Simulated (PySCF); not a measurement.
# One shape, several levels: SiHF2 (SMILES F[SiH]F)

We compute a comparison of 4 runs (U-r2SCAN/STO-3G, UB2PLYP/STO-3G, UM06-2X/STO-3G, UPBE0/STO-3G) of SiHF2. The job is set up through a Python script.

The results are computed with PySCF 2.14.0.

4 further runs of the same task are left out: 4 set aside as unsound or not needed.

## Step 1: The molecule

The species is SiHF2 (4 atoms), meant as a doublet with charge 0. SMILES: `F[SiH]F`. The shape is that of a GFN2-xTB optimisation.

Bond lengths: F1–Si2 1.606 Å, Si2–F3 1.606 Å, Si2–H4 1.439 Å. Angles: F1–Si2–F3 100.4°, F1–Si2–H4 108.7°, F3–Si2–H4 108.6°.

## Step 2: A single-point energy at U-r2SCAN/STO-3G (run 1)

File run.py:

```python
# F[SiH]F
from pyscf import gto, dft

system = gto.M(
    atom=[
    ('F', (1.226950, 0.652980, -0.410280)),
    ('Si', (-0.028060, -0.342890, -0.301090)),
    ('F', (-1.234200, 0.716240, -0.252780)),
    ('H', (0.035310, -1.026330, 0.964150)),
],
    spin=1,
    basis='sto-3g',
    charge=0,
    verbose=4,
    max_memory=1860,
)

mf = dft.UKS(system)
mf.xc = 'r2scan'
mf.conv_tol = 1e-10
mf.grids.level = 5
mf.kernel()
if not mf.converged:
    mf = mf.newton().run(mf.mo_coeff, mf.mo_occ)

e_final = mf.e_tot
print(f'total energy: {e_final:.8f} hartree')
```

Run with:

```console
$ OMP_NUM_THREADS=1 python run.py
```

Log:

```text
PySCF version 2.14.0

[... 97 lines left out ...]
converged SCF energy = -483.418805006248  <S^2> = 0.75113612  2S+1 = 2.0011358
total energy: -483.41880501 hartree
```

Wall time 6.9 s (1 thread of Arm Neoverse V1, shared host); peak memory 0.22 GiB.

## Step 3: A single-point energy at UB2PLYP/STO-3G (run 2)

File input.py:

```python
from pyscf import gto, dft, mp

system = gto.M(
    atom='''
F      2.318599     1.233953    -0.775317
Si    -0.053026    -0.647968    -0.568978
F     -2.332300     1.353497    -0.477685
H      0.066726    -1.939483     1.821979
''',
    verbose=4,
    unit='bohr',
    spin=1,
    basis='sto-3g',
    charge=0,
    max_memory=1860,
)

mf = dft.UKS(system)
mf.xc = '0.53*HF + 0.47*B88, 0.73*LYP'
mf.conv_tol = 1e-10
mf.grids.level = 5
mf.kernel()
if not mf.converged:
    mf = mf.newton().run(mf.mo_coeff, mf.mo_occ)

pt = mp.MP2(mf, frozen=7).run()
e_tot = mf.e_tot + 0.27 * pt.e_corr
print('PT2 part  %.8f' % (0.27 * pt.e_corr))
print('Final energy', e_tot)
```

Run with:

```console
$ OMP_NUM_THREADS=1 python input.py
```

Log:

```text
PySCF version 2.14.0

[... 55 lines left out ...]
WARN: HOMO -0.138673103603772 >= LUMO -0.13867310360377
[... 42 lines left out ...]
converged SCF energy = -483.100892163991  <S^2> = 0.75361296  2S+1 = 2.0036097
[... 1 line left out ...]
******** <class 'pyscf.mp.ump2.UMP2'> ********
nocc = (np.int64(10), np.int64(9)), nmo = (13, 13)
frozen orbitals 7
E(UMP2) = -483.193695309922  E_corr = -0.0928031459311214
E(SCS-UMP2) = -483.195456362774  E_corr = -0.0945641987827688
E_corr(same-spin) = -0.0193841265398964
E_corr(oppo-spin) = -0.073419019391225
PT2 part  -0.02505685
Final energy -483.12594901339276
```

It took 4.8 s on 1 thread of Arm Neoverse V1, shared host; peak memory 0.21 GiB.

Run 3 isn't shown in full; the table further down has it.

## Step 4: The energy at UPBE0/STO-3G (run 4)

File job.py:

```python
from pyscf import gto, dft

system = gto.Mole()
system.atom = '''
F      2.318599     1.233953    -0.775317
Si    -0.053026    -0.647968    -0.568978
F     -2.332300     1.353497    -0.477685
H      0.066726    -1.939483     1.821979
'''
system.unit = 'bohr'
system.basis = 'sto-3g'
system.spin = 1
system.max_memory = 1860
system.verbose = 3
system.build()

myscf = dft.UKS(system)
myscf.xc = 'pbe0'
myscf.grids.level = 5
myscf.conv_tol = 1e-10
myscf.kernel()
if not myscf.converged:
    myscf = myscf.newton().run(myscf.mo_coeff, myscf.mo_occ)

e_tot = myscf.e_tot
print(f'total energy: {e_tot:.8f} hartree')
```

Run with:

```console
$ OMP_NUM_THREADS=1 python job.py
```

Log:

```text
WARN: HOMO -0.158423817804019 >= LUMO -0.15842381780402

converged SCF energy = -483.207768665854  <S^2> = 0.75176642  2S+1 = 2.0017656
total energy: -483.20776867 hartree
```

Wall time 4.5 s (1 thread of Arm Neoverse V1, shared host); peak memory 0.21 GiB.

## Step 5: Overview of the runs

| run | level | frozen core orbitals | energy (Eh) | dipole moment (D) | HOMO energy (eV) | LUMO energy (eV) | wall time |
| --- | --- | --- | --- | --- | --- | --- | --- |
| 1 | U-r2SCAN/STO-3G | – | -483.418805 | 0.80 | -1.38 | 0.47 | 6.9 s |
| 2 | UB2PLYP/STO-3G | 7 | -483.125949 | 1.35 | -4.19 | 2.58 | 4.8 s |
| 3 | UM06-2X/STO-3G | – | -483.497091 | 1.17 | -3.98 | 2.12 | 7.2 s |
| 4 | UPBE0/STO-3G | – | -483.207769 | 0.96 | -2.62 | 1.21 | 4.5 s |

## Step 6: Summary of results

| quantity | value |
| --- | --- |
| run 4: total energy | -483.20777 Eh |
| run 4: dipole moment | 0.96 D |
| run 4: HOMO energy (highest over α and β) | -2.62 eV |
| run 4: LUMO energy (lowest over α and β) | 1.21 eV |
| run 4: ⟨S²⟩ | 0.752 |

In words: The dipole moment (its size) runs from 0.80 D (U-r2SCAN/STO-3G) to 1.35 D (UB2PLYP/STO-3G). A double hybrid's value is that of its SCF part. Totals of different functionals can't be ranked against each other. In runs 1, 2, 3, 4 the basis is minimal, so the values are rough. All runs together took 23 s, the longest 7.2 s.
